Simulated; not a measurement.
Wall time of one geometry (plane waves) for a 2-atom cell of diamond-structure Si, 8×8×8 k mesh, 4 x GB200 with 72 host threads. Timed on an otherwise idle machine. Each time is one whole self-consistent calculation from the program's own starting density. EXX+RPA@PBE is a PBE calculation plus the response (150 empty bands, response cutoff 100, 130, 160, 200 eV, norm-conserving potentials). Runs that were refused, crashed or met a hardware fault are not listed.

```
level         cutoff  SCF iterations  wall time  times PBE
------------  ------  --------------  ---------  ---------
LDA           420 eV               6      3.3 s        1.0
PBE           420 eV               6      3.3 s        1.0
PBE-D3(BJ)    420 eV               6      3.4 s        1.0
r²SCAN        500 eV               6      3.6 s        1.1
r²SCAN+rVV10  500 eV               6      3.5 s        1.1
EXX+RPA@PBE   490 eV               6       10 s        3.1
```

Ratios come from the unrounded times. They include the program's start-up and other fixed overhead, which dominates the runs at the first five levels but not the EXX+RPA@PBE run: the calculation itself took about 1 s at each of the first five levels and 7.9 s for EXX+RPA@PBE. The ratios therefore understate the cost of the response, and the small differences among the first five levels are within the scatter of repeated runs.

The program is a quantum-chemistry and plane-wave code.
